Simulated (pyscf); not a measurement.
Thermochemistry of product channels of H₂P–PH₂ (SMILES PP) + SiH₂ (SMILES [SiH2]) [singlet] on the singlet surface, in kcal/mol, from ωB97M-D3(BJ)/def2-TZVP energies (ideal gas, 1 atm, RRHO with modes under 100 cm⁻¹ raised to 100, one conformer, R ln 2 for chiral ones without a mode under 150 cm⁻¹). Optimised with ωB97X-D3(BJ)/def2-SVP in PySCF.

```
products                                               ΔE  ΔH(298 K)  ΔG(900 K)  ΔG(1200 K)
--------------------------------------------------  -----  ---------  ---------  ----------
H₂P–SiH₂–PH₂ (SMILES P[SiH2]P)                      -63.8      -61.1      -29.0       -19.0
H₃Si–PH–PH₂ (SMILES [SiH3]PP)                       -60.9      -58.1      -25.9       -15.8
H₂Si=PH (SMILES [SiH2]=P) + PH₃ (SMILES P)          -24.6      -23.7      -21.8       -21.1
HP=PH (SMILES P=P) + SiH₄ (SMILES [SiH4])           -30.9      -30.1      -23.9       -21.7
H₂Si=P–PH₂ (SMILES [SiH2]=PP) + H₂ (SMILES [H][H])  -21.5      -21.8      -15.6       -14.3
```

These are energies of the channels, which say nothing of barriers. H₂Si=P–PH₂ lies 20.1 kcal/mol over its isomer cyclic H₄P₂Si (SMILES [SiH2]1PP1) (electronic energy, ωB97M-D3(BJ)/def2-TZVP).
